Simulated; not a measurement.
in.yaml

```yaml
crystal:
  periodic: [false, false, false]
  atoms:
    - {symbol: O, position_ang: [0.000000, -0.542035, 1.840415]}
    - {symbol: Si, position_ang: [0.000000, 0.407289, 0.643977]}
    - {symbol: Si, position_ang: [0.000000, -0.052366, -1.604392]}
    - {symbol: H, position_ang: [0.000000, -1.285749, -2.452334]}
basis:
  gaussian: {orbitals: cc-pVDZ}
total_charge: 1
magnetization: {spin_polarized: true, initial_magnetization: 4}
correlation: {method: bccd, electrons: outside_noble_gas}
```

```sh
$ dft run in.yaml --threads 1 --pin off --events-out ev --progress --plain --max-ram 2393MiB
```

Log:

```
540 factors; integrals over basis functions are off by at most 1.4e-3 eV
mean field evaluation 1: about -17749.7548 eV, gradient 5.0e1 eV
mean field evaluation 2: about -17749.8365 eV, gradient 4.9e1 eV
mean field evaluation 4: about -17762.0113 eV, gradient 8.7e0 eV
mean field evaluation 8: about -17765.0225 eV, gradient 2.4e0 eV
mean field evaluation 16: about -17765.9720 eV, gradient 2.8e-2 eV
mean field evaluation 32: about -17765.6148 eV, gradient 2.4e0 eV
mean field evaluation 64: about -17761.8404 eV, gradient 1.9e1 eV
mean field evaluation 96: about -17765.7837 eV, gradient 9.7e-6 eV
mean field evaluation 128: about -17765.9722 eV, gradient 1.4e-1 eV
mean field evaluation 160: about -17765.6345 eV, gradient 2.5e0 eV
...
cycle   4  -7.80619027 eV  change    6.8e-4 eV  update   6.0e-4
cycle   5  -7.80655392 eV  change   -3.6e-4 eV  update   3.8e-4
cycle   6  -7.80660057 eV  change   -4.7e-5 eV  update   2.1e-4
cycle   7  -7.80658260 eV  change    1.8e-5 eV  update   1.5e-4
cycle   8  -7.80653909 eV  change    4.4e-5 eV  update   1.2e-4
cycle   9  -7.80652537 eV  change    1.4e-5 eV  update   9.2e-5
cycle  10  -7.80650048 eV  change    2.5e-5 eV  update   6.4e-5
cycle  11  -7.80650357 eV  change   -3.1e-6 eV  update   4.1e-5
cycle  12  -7.80650006 eV  change    3.5e-6 eV  update   2.3e-5
cycle  13  -7.80650099 eV  change   -9.2e-7 eV  update   1.2e-5
Total energy: -17773.77877548 eV, -653.1743224990 hartree
```

Ran on 1 thread of Arm Neoverse V2, shared host: 12 s wall, 0.16 GiB peak host memory.
